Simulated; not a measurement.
Trial structure: H3Si (intended: SMILES [SiH3]), every atom displaced at random, sigma 0.40 A.

```xyz
4

Si    -0.1932     0.3597     0.4188
H     -0.4145     1.8841    -0.2563
H      1.3060    -0.1849     0.0523
H     -0.6982    -2.0588    -0.2149
```
Charge 0, spin multiplicity 2.

Question: Does this structure survive relaxation with frozen-core MP2/def2-TZVP, unrestricted, and what comes out?

Answer: After 9 energy evaluations the energy has fallen by 344.7 kJ/mol and the intended bonds are there. Against the start: Newly counted as bonds: Si1–H4 (2.55 → 1.48 Å). The end point (C3v): minimum.

Final geometry:
```xyz
4

Si    -0.0577     0.0177     0.3313
H     -0.6018     1.2444    -0.2853
H      1.4030    -0.0759     0.1341
H     -0.7434    -1.1862    -0.1802
```

At the end point <S²> of the reference = 0.75. Bonds are judged by distance (1.2 times the sum of covalent radii, 1.32 for bridging hydrogen, 1.5 where pieces are held stiffly; atoms across a flat four-ring of two O, N, S or halogen bridges, and doubly bridged s-block atoms, are not joined).
